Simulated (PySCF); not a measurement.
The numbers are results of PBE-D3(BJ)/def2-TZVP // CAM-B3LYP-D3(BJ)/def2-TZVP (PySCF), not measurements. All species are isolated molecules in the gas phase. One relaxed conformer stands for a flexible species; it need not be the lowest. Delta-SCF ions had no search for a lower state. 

Reference species (SMILES): `CC1CC1` (neutral, multiplicity 1).

- HOMO–LUMO gap = 7.39 eV
- vertical ionisation energy (Delta-SCF) = 9.93 eV

Changed species: `C(CC)=C` (C–C–C–C torsion 120°).

Problem. Give the shifts of the HOMO–LUMO gap and vertical ionisation energy (Delta-SCF).

Solution. the HOMO–LUMO gap falls by 1.75 eV, to 5.64 eV; the vertical ionisation energy (Delta-SCF) falls by 0.33 eV, to 9.60 eV.
